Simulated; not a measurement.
# AlSiH2 (quartet): inputs that go wrong at distance Si1–Al2 = 3.944 Å

2 inputs are run for AlSiH2 (quartet) as typed; the log has to tell whether the result can be used and what must change.

Method: the settings change from run to run; program: unnamed code, Gaussian basis.

36 further runs of the same task are left out: 14 for a known fault of the program, 14 that didn't finish, 8 set aside as unsound or not needed.

## (1) The geometry

The geometry derives from a PBE0/def2-TZVP stationary point (not a proven minimum). One bond is set to the value named and the two fragments are kept rigid.

4 atoms, charge 0, spin multiplicity 4.

Atoms are counted from 1 here; the program's logs count them from 0.

Bond lengths: Al2–H3 1.583 Å, Al2–H4 1.583 Å. Angles: H3–Al2–H4 125.2°.

## (2) Try 1

Contents of in.yaml:

```yaml
crystal:
  periodic: [false, false, false]
  atoms:
    - {symbol: Si, position_ang: [0.000000, 0.000000, 2.029236]}
    - {symbol: Al, position_ang: [0.000000, 0.000000, -1.914764]}
    - {symbol: H, position_ang: [0.000000, 1.405470, -2.643414]}
    - {symbol: H, position_ang: [0.000000, -1.405470, -2.643414]}
basis:
  gaussian: {orbitals: cc-pVDZ}
magnetization: {spin_polarized: false, initial_magnetization: 3}
correlation: {method: sc_nevpt2, electrons: all, active_space: {window: {electrons: 5, orbitals: 5}, states: [{multiplicity: 4, weights: [1, 1]}], root: 5}}
```

Launch:

```console
$ dft run in.yaml --threads 1 --pin off --events-out ev --progress --plain --max-ram 2393MiB
```

Log:

```text
Error: the active space averages no state 5, counted from zero
```

Wall time 0.03 s (1 thread of Intel Xeon 6975P-C, shared host).

**Diagnosis.** The run was refused. The root asked for lies beyond the states averaged. Cure: average more states or name a lower root.

## (3) Try 2

Contents of in.yaml:

```yaml
crystal:
  periodic: [false, false, false]
  atoms:
    - {symbol: Si, position_ang: [0.000000, 0.000000, 2.029236]}
    - {symbol: Al, position_ang: [0.000000, 0.000000, -1.914764]}
    - {symbol: H, position_ang: [0.000000, 1.405470, -2.643414]}
    - {symbol: H, position_ang: [0.000000, -1.405470, -2.643414]}
basis:
  gaussian: {orbitals: cc-pVDZ}
magnetization: {spin_polarized: false, initial_magnetization: 3}
correlation: {active_space: {window: {electrons: 5, orbitals: 5}, places: [1, 2]}}
scf: {lower_state_search: off}
```

Same command.

Log:

```text
Error: invalid value for `correlation.active_space`: name one of window, places and ras
```

Run time: 0.03 s. Hardware: 1 thread of Intel Xeon 6975P-C, shared host.

What is wrong: The run was refused. The active space is defined twice. To mend it, keep one definition.

## (4) How the runs ended

```tsv
try	level	ended	cause	time
1	NEVPT2(5,5)/cc-pVDZ	refused	the root asked for lies beyond the states averaged	0.03 s
2	CASSCF(5,5)/cc-pVDZ	refused	the active space is defined twice	0.03 s
```

2 refused.
